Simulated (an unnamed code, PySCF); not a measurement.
Atom: oxygen atom, O (charge 0, triplet).

Wanted: singlet-triplet gap (E(singlet) - E(triplet); the singlet is one closed-shell determinant, which may describe it poorly; each state is the SCF solution reached for its spin; for the singlet the Hartree-Fock reference is unstable and T1 is 0.005), in kJ/mol. Cores are frozen in the correlated levels unless marked. UHF or UKS for open shells. No spin-orbit coupling. No relativistic terms. CBS marks a two-point X^-3 extrapolation of the correlation energy; Hartree-Fock from the larger set.

```csv
level,program,singlet-triplet gap (kJ/mol)
M06-2X/def2-TZVPD,PySCF,249.4
B2PLYP/def2-TZVPD,unnamed code,268.4
MP2/def2-QZVPPD,unnamed code,273.3
"MP2/CBS(def2-TZVPPD,def2-QZVPPD)",unnamed code,269.5
```

Problem. Predict the CCSD(T)/CBS(aug-cc-pVTZ,aug-cc-pVQZ) result (unnamed code).

Solution. 208.6 kJ/mol, so MP2/CBS(def2-TZVPPD,def2-QZVPPD) differs from it by 60.9 kJ/mol.
